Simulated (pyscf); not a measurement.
C₄H₄ (SMILES [C]1C2CC12) [singlet] → C₄H₄ (SMILES C12C3C1C23), a rearrangement (singlet surface; C–H broken, C–C, C–H formed). PySCF, gas phase, ωB97X-D3(BJ)/def2-SVP geometries. Correlated levels are frozen-core, on RHF or UHF. ΔMP2 is the change of the MP2 total energy from the triple- to the quadruple-zeta basis. Energies in kJ/mol from the reactant's lowest minimum found.

Small-basis levels: PySCF, no dispersion term, spherical d functions. Cost: rough CPU time at the saddle relative to B3LYP/6-31G*, from one job on a shared machine.

```json
[
 {"level": "HF/STO-3G", "barrier": "240.8", "reaction energy": "+41.2", "cost": "0.07"},
 {"level": "SVWN5/6-31G*", "barrier": "…", "reaction energy": "-21.2", "cost": "1"},
 {"level": "BP86/6-31G*", "barrier": "167.4", "reaction energy": "+24.3", "cost": "2"},
 {"level": "PBE/6-31G*", "barrier": "159.1", "reaction energy": "+12.8", "cost": "2"},
 {"level": "B3LYP/STO-3G", "barrier": "…", "reaction energy": "-4.8", "cost": "0.6"},
 {"level": "B3LYP/3-21G", "barrier": "203.1", "reaction energy": "+33.9", "cost": "0.7"},
 {"level": "B3LYP/LANL2DZ", "barrier": "219.9", "reaction energy": "+44.3", "cost": "0.8"},
 {"level": "M06-2X/6-31G*", "barrier": "164.5", "reaction energy": "+5.1", "cost": "3"},
 {"level": "B3LYP/6-311+G**", "barrier": "187.7", "reaction energy": "+39.9", "cost": "2"},
 {"level": "CCSD(T)/def2-TZVPP + ΔMP2(QZVPP)", "barrier": "…", "reaction energy": "+39.8", "cost": "–"}
]
```

Complete the blanks.


- SVWN5/6-31G*, barrier: 134.5
- B3LYP/STO-3G, barrier: 192.0
- CCSD(T)/def2-TZVPP + ΔMP2(QZVPP), barrier: 182.5

Against the last row the barrier runs from -48.0 (SVWN5/6-31G*) to +58.3 kJ/mol (HF/STO-3G); B3LYP/6-311+G** happens to lie closest here (5.2 kJ/mol apart). CCSD(T)/def2-TZVPP + ΔMP2(QZVPP) has limits of its own. cyclic C₄H₄ (SMILES [C]1C2CC12) [singlet] lies 200.6 kJ/mol over its isomer HC≡C–CH=CH₂ (electronic energy, ωB97M-D3(BJ)). cyclic C₄H₄ (SMILES C12C3C1C23) lies 238.2 kJ/mol over its isomer HC≡C–CH=CH₂ (electronic energy, ωB97M-D3(BJ)). One saddle was located; it need not be the lowest between these sides. The CCSD(T) − MP2 part came from the unnamed code, without density fitting, on the same reference.
